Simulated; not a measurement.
Computed with an electronic-structure code on PBE0-D4/def2-TZVP structures; ΔE is electronic, products minus reactants. CBS: MP2 limit from def2 TZ/QZ plus the TZ coupled-cluster correction, frozen cores. DFT in def2-TZVPP. B3LYP here is the variant with VWN-RPA as its local correlation; programs differ in this. Each species was taken in one conformer, which may not be the lowest.

Reaction (substitution at a C–C bond): `FCC1(F)CC1` + `CSS` → `CSSCF` + `FC1CC1`

(1) Is it downhill or uphill in electronic energy at CCSD(T)/CBS, and by how much? (Best estimate.)

(2) What do these levels give: B3LYP-D4, r2SCAN, B3LYP, HF/def2-TZVPP, HF/def2-QZVPP, MP2/CBS(def2)? (An estimate is asked.)

Largest T1 diagnostic among the species: 0.012.

## Answers

(1) The calculation gave: Uphill: ΔE = +9.6 kJ/mol.

(2) The program gave: B3LYP-D4 5.1, r2SCAN 5.7, B3LYP 6.0, HF/def2-TZVPP 18.7, HF/def2-QZVPP 18.3, MP2/CBS(def2) 5.8 kJ/mol.

In def2-TZVPP, CCSD(T) changes the Hartree–Fock value by −5.7 kJ/mol (the triples alone add −2.6 kJ/mol) and MP2 changes it by −9.6 kJ/mol. From PBE to PBE0 (25 % exact exchange), in def2-TZVPP and without D4, ΔE moves by +5.9 kJ/mol.

Wall times of runs on species here (7 to 12 atoms): PBE0-D4/def2-TZVPP single point (4 runs), 2.2 to 3.6 s each; CCSD(T)/def2-TZVPP single point (4 runs), 23 s to 3.7 min each. They ran on 2 to 4 threads of Arm Neoverse V1 or Arm Neoverse V2 (where recorded). Some hosts were shared with other jobs. The program was a development build.
